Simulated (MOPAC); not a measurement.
# C5H7N (2-methyl-1H-pyrrole) at MNDO

Aim: the vertical ionisation energy of C5H7N (2-methyl-1H-pyrrole) at MNDO, from 2 runs. 

The results are computed with MOPAC 23.2.5.

5 further runs of the same task are left out: 1 that didn't finish, 4 set aside as unsound or not needed.

## Step 1: The molecule

C5H7N has 13 atoms, charge 0, and is taken as a singlet. As SMILES, `Cc1ccc[nH]1`. The shape was relaxed beforehand at MNDO.

Bond lengths: C1–C2 1.490 Å, C2–C3 1.402 Å, C3–C4 1.434 Å, C4–C5 1.395 Å, C2–N6 1.403 Å, C5–N6 1.395 Å, C1–H7 1.109 Å, C1–H8 1.111 Å, C1–H9 1.111 Å, C3–H10 1.081 Å, C4–H11 1.080 Å, C5–H12 1.082 Å, N6–H13 0.994 Å. Some angles: C1–C2–C3 131.2°, C1–C2–N6 122.3°, C3–C2–N6 106.5°, C2–C3–C4 108.3°, C3–C4–C5 107.6°, C4–C5–N6 107.5°, C2–N6–C5 110.2°, C2–C1–H7 110.8°, C2–C1–H8 111.7°, C2–C1–H9 111.7°.

## Step 2: The harmonic vibrations at MNDO

job.mop

```
MNDO THERMO FORCE SINGLET AUX(PRECISION=6) T=10M THREADS=1
MNDO frequencies
Cc1ccc[nH]1
C     -0.344277 +1    -0.763567 +1     1.762188 +1
C     -0.026917 +1    -0.226323 +1     0.409475 +1
C      0.965011 +1    -0.579735 +1    -0.515725 +1
C      0.823920 +1     0.260709 +1    -1.669133 +1
C     -0.251450 +1     1.117766 +1    -1.436628 +1
N     -0.762345 +1     0.816603 +1    -0.173950 +1
H      0.358929 +1    -1.576261 +1     2.037265 +1
H     -1.372126 +1    -1.183696 +1     1.805922 +1
H     -0.267215 +1     0.021957 +1     2.544412 +1
H      1.711902 +1    -1.350614 +1    -0.391193 +1
H      1.441963 +1     0.230248 +1    -2.554170 +1
H     -0.685040 +1     1.897589 +1    -2.048962 +1
H     -1.536294 +1     1.277061 +1     0.246097 +1
```

Command:

```sh
mopac job.mop
```

job.out:

```text
MOPAC v23.2.5
MNDO CALCULATION RESULTS
[...]
           Empirical Formula: C5 H7 N  =    13 atoms
      MOLECULAR POINT GROUP   :   Cs
[...]
 DIPOLE           X         Y         Z       TOTAL
 POINT-CHG.    -0.466    -1.074     0.001     1.171
 HYBRID        -0.099    -0.526     0.001     0.535
 SUM           -0.565    -1.599     0.001     1.696
          GRADIENT NORM =   0.03529
[...]
          ZERO POINT ENERGY      72.784 KCAL/MOL
[...]
 FREQUENCY           165.21         C  1 -- H  9         +32.7% (372.9%)      0.1%
[...]
 FREQUENCY           213.09         C  1 -- C  2         +17.7% (200.9%)      0.0%
[...]
 FREQUENCY          3471.12         C  5 -- H 12         +79.3% ( 91.3%)    100.0%
[...]
 FREQUENCY          3476.16         C  3 -- H 10         +80.1% ( 91.7%)    100.0%
[...]
 FREQUENCY          3487.84         C  4 -- H 11         +68.7% ( 85.1%)    100.0%
[...]
 FREQUENCY          3641.38         N  6 -- H 13         +96.1% ( 99.9%)    100.0%
[...]
   TEMP. (K)   PARTITION FUNCTION   H.O.F.    ENTHALPY  HEAT CAPACITY ENTROPY
                                   KCAL/MOL   CAL/MOLE    CAL/K/MOL  CAL/K/MOL
 298.00  VIB.     0.5707D+01                  1746.6918    14.1615     9.3224
         ROT.     0.1046D+06                   888.2803     2.9808    25.9478
         INT.     0.5967D+06                  2634.9721    17.1423    35.2702
         TRA.     0.7063D+27                  1480.4672     4.9680    39.0920
         TOT.                       21.206    4115.4393    22.1104    74.3622
 200.00  VIB.     0.2331D+01                   657.2244     8.2322     4.9675
         ROT.     0.5749D+05                   596.1613     2.9808    24.7592
[...]
           FORCE CONSTANT IN CARTESIAN COORDINATES (Millidynes/A)
    ATOM   CHEMICAL       X               Y               Z
   NUMBER   SYMBOL  FORCE CONSTANT  FORCE CONSTANT  FORCE CONSTANT
      1       C        9.696042        9.173781        8.708571
      2       C       14.809603       10.756583        2.489637
      3       C       10.022283       14.252582        2.276831
      4       C       12.618689       11.774151        2.257465
      5       C       12.211269       13.429006        2.057038
      6       N       13.251354       15.161666        0.499726
      7       H        1.504655        5.374470        0.690878
      8       H        1.543426        1.826077        4.129210
      9       H        1.542540        1.827306        4.128867
     10       H        1.098263        6.419719        0.389416
[...]
 * JOB ENDED NORMALLY *
[...]
```

Wall time 0.32 s (1 thread of Arm Neoverse N1, shared host).

## Step 3: The doublet cation: a single-point energy at MNDO

run.mop

```
MNDO DOUBLET CHARGE=1 DISP 1SCF AUX(PRECISION=9) THREADS=1


C     -0.344277 +1    -0.763567 +1     1.762188 +1
C     -0.026917 +1    -0.226323 +1     0.409475 +1
C      0.965011 +1    -0.579735 +1    -0.515725 +1
C      0.823920 +1     0.260709 +1    -1.669133 +1
C     -0.251450 +1     1.117766 +1    -1.436628 +1
N     -0.762345 +1     0.816603 +1    -0.173950 +1
H      0.358929 +1    -1.576261 +1     2.037265 +1
H     -1.372126 +1    -1.183696 +1     1.805922 +1
H     -0.267215 +1     0.021957 +1     2.544412 +1
H      1.711902 +1    -1.350614 +1    -0.391193 +1
H      1.441963 +1     0.230248 +1    -2.554170 +1
H     -0.685040 +1     1.897589 +1    -2.048962 +1
H     -1.536294 +1     1.277061 +1     0.246097 +1
```

Command:

```sh
mopac run.mop
```

run.out, shortened:

```text
MOPAC v23.2.5
MNDO CALCULATION RESULTS
[...]
           Empirical Formula: C5 H7 N  =    13 atoms
      MOLECULAR POINT GROUP   :   Cs
[...]
     SCF FIELD WAS ACHIEVED
[...]
                              SUM =        207.17646 KCAL/MOL = FINAL HEAT OF FORMATION
          TOTAL ENERGY            =       -937.19724 EV
          ELECTRONIC ENERGY       =      -3649.04211 EV
          CORE-CORE REPULSION     =       2711.84487 EV
          COSMO AREA              =        124.70 SQUARE ANGSTROMS
          COSMO VOLUME            =        112.20 CUBIC ANGSTROMS
          IONIZATION POTENTIAL    =         15.394058 EV
          ALPHA SOMO LUMO (EV)    =        -15.394 -5.784
          BETA  SOMO LUMO (EV)    =        -15.586 -7.642
          NO. OF ALPHA ELECTRONS  =         16
          NO. OF BETA  ELECTRONS  =         15
          MOLECULAR WEIGHT        =         81.1170         POINT GROUP:  Cs
[...]
                             CARTESIAN COORDINATES
   1    C       -0.344277000    -0.763567000     1.762188000
[...]
              NET ATOMIC CHARGES AND DIPOLE CONTRIBUTIONS
  ATOM NO.   TYPE          CHARGE      No. of ELECS.   s-Pop       p-Pop
    1          C           0.013999        3.9860     1.21142     2.77458
    2          C           0.205065        3.7949     1.24392     2.55102
    3          C          -0.012072        4.0121     1.23052     2.78155
    4          C          -0.074358        4.0744     1.22720     2.84715
    5          C           0.214128        3.7859     1.24542     2.54045
    6          N          -0.250968        5.2510     1.46419     3.78678
    7          H           0.060844        0.9392     0.93916
    8          H           0.066735        0.9333     0.93326
    9          H           0.066462        0.9335     0.93354
   10          H           0.145261        0.8547     0.85474
   11          H           0.147716        0.8523     0.85228
   12          H           0.157685        0.8423     0.84232
[...]
 DIPOLE           X         Y         Z       TOTAL
 POINT-CHG.    -0.552     0.748    -0.386     1.007
 HYBRID        -0.397     0.335     0.056     0.522
 SUM           -0.950     1.082    -0.330     1.477
[...]
                    (S**2)  =    0.797321
[...]
 * JOB ENDED NORMALLY *
[...]
```

Wall time 0.08 s (1 thread of Arm Neoverse N1, shared host).

## Step 4: What came out

Level: MNDO.

```
                                          quantity           value
                    run 2, MNDO: heat of formation   21.2 kcal/mol
           run 2, MNDO: lowest harmonic wavenumber        165 cm⁻¹
          run 2, MNDO: highest harmonic wavenumber       3641 cm⁻¹
                    run 2, MNDO: zero-point energy    304.5 kJ/mol
                      doublet cation: total energy    -34.44136 Eh
        doublet cation: HOMO energy (over α and β)       -15.39 eV
        doublet cation: LUMO energy (over α and β)        -7.64 eV
                 doublet cation: heat of formation  207.2 kcal/mol
                              doublet cation: ⟨S²⟩           0.797
vertical ionisation energy (to the doublet cation)        8.064 eV
```

Removing an electron at fixed nuclei costs 8.06 eV (186 kcal/mol). All 33 modes (run 2, MNDO) are real, so the shape is a minimum at this level.
